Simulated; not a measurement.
Stretching the B1–H2 bond in BH3 (SMILES B) (multiplicity 1 held, fragments rigid). Energies count from the point at 1.189 Å.
Geometry at that point (charge 0, multiplicity 1):
```xyz
4

B      0.0000     0.0000     0.0000
H     -0.1273     1.1826    -0.0014
H     -0.9604    -0.7015    -0.0150
H      1.0877    -0.4811     0.0164
```

Restricted levels (R-, RO-) in cc, def2 and unpolarised 6-31G sets keep to the state of the molecule at rest. Unrestricted levels (U-) break spin symmetry where that is lower. Active spaces are followed from a long bond inwards. Full CI gives the lowest state of the spin. Curves can end on different states.

Cores are frozen in the correlated methods.

Run with Gaussian orbitals.

The comparison value is 4.589 eV (FCI/cc-pVDZ). Full CI is exact for the correlated electrons in its own basis alone.

### Question
Order these levels by the size of their error in the energy at R = 3.806 Å, against full CI in the same basis, smallest first: U-SCS-MP2/cc-pVDZ, R-MP2/cc-pVDZ, U-MP2/cc-pVDZ, CASSCF(2,2)/cc-pVDZ, R-HF/cc-pVDZ. Give each level's value less the comparison value.

### Answer
U-SCS-MP2/cc-pVDZ (-0.004 eV), U-MP2/cc-pVDZ (-0.102 eV), CASSCF(2,2)/cc-pVDZ (-0.437 eV), R-MP2/cc-pVDZ (1.653 eV), R-HF/cc-pVDZ (3.032 eV)

Doubts at one or more of the structures used: a spin-contaminated determinant (U-SCS-MP2/cc-pVDZ, U-MP2/cc-pVDZ); a restricted determinant that unrestricted orbitals would lower (R-MP2/cc-pVDZ, R-HF/cc-pVDZ).
